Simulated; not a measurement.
A set of cells, compared by their lattice constants.

Cell A: ZrTa (CsCl type, Pm-3m), 2 atoms in the cell; this is a structure built by hand that this text hasn't matched to a measured one, k-point mesh 14×14×14 on the run's own vectors.
```
TaZr
1.0
    3.44315     0.00000     0.00000
    0.00000     3.44315     0.00000
    0.00000     0.00000     3.44315
Ta Zr
1 1
Direct
  0.00000   0.00000   0.00000
  0.50000   0.50000   0.50000
```

Cell B: ZrTa (P4/mmm), 2 atoms in the cell; this is a structure built by hand that this text hasn't matched to a measured one, k-point mesh 16×16×12 on the run's own vectors.
```
TaZr
1.0
    2.91148     0.00000     0.00000
    0.00000     2.91148     0.00000
    0.00000     0.00000     4.84934
Ta Zr
1 1
Cartesian
  0.00000   0.00000   0.00000
  1.45574   1.45574   2.42467
```

Computed with an electronic-structure code (plane waves, PAW), the program's default PAW set. Each column's cells are at rest at that level. No structure search was made; lower ones may exist. The meshes named are those of the closing points. Distinct lengths of the conventional cell; for sheets those of the run's cell.

Values (Å):

| cell | PBE | r2SCAN (own geometry) |
|---|---|---|
| A | 3.443 | 3.437 |
| B | 2.911, 4.849 | 2.911, 4.828 |

With PBE the first length of A exceeds that of B by 0.532 Å. With r2SCAN (own geometry) the first length of A exceeds that of B by 0.526 Å.

The program is a first-principles code.
